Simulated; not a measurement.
Pulling on the Li1–F2 bond in LiF (multiplicity 1 held). Energies count from the point at 1.562 Å.


Restricted levels (R-, RO-) in cc, def2 and unpolarised 6-31G sets keep to the state of the molecule at rest. U- levels take the lowest unrestricted solution at each point, which mixes spins at long bonds. Levels need not reach the same state.

Cores are frozen in the correlated methods.

The values were computed with an electronic-structure code. Each number belongs to the level named beside it.

Energies in eV.

```tsv
R (Å)	U-MP2/aug-cc-pVDZ	R-SCS-MP2/aug-cc-pVDZ	U-SCS-MP2/aug-cc-pVDZ	R-CCSDT/aug-cc-pVDZ	R-CCSDT(Q)/aug-cc-pVDZ
1.249	1.78	1.77	1.77	1.77	1.77
1.405	0.40	0.40	0.40	0.40	0.40
1.562	0.00	0.00	0.00	0.00	0.00
1.718	0.05	0.06	0.06	0.06	0.06
1.874	0.31	0.32	0.32	0.32	0.32
2.108	0.83	0.85	0.85	0.86	0.85
2.342	1.39	1.40	1.40	1.41	1.41
2.733	2.22	2.25	2.25	2.25	2.25
3.123	2.92	2.94	2.94	2.95	2.94
3.592	5.73	3.60	5.59	3.60	3.59
4.216	5.88	4.25	5.72	4.25	4.24
4.997	5.92	4.83	5.75	4.83	4.82
6.247	5.92	5.43	5.76	5.43	5.40
```

Doubts at one or more of the structures used: a spin-contaminated determinant (U-MP2/aug-cc-pVDZ, U-SCS-MP2/aug-cc-pVDZ); a restricted determinant that unrestricted orbitals would lower (R-SCS-MP2/aug-cc-pVDZ, R-CCSDT/aug-cc-pVDZ, R-CCSDT(Q)/aug-cc-pVDZ); T1 above 0.05 (R-CCSDT/aug-cc-pVDZ, R-CCSDT(Q)/aug-cc-pVDZ).
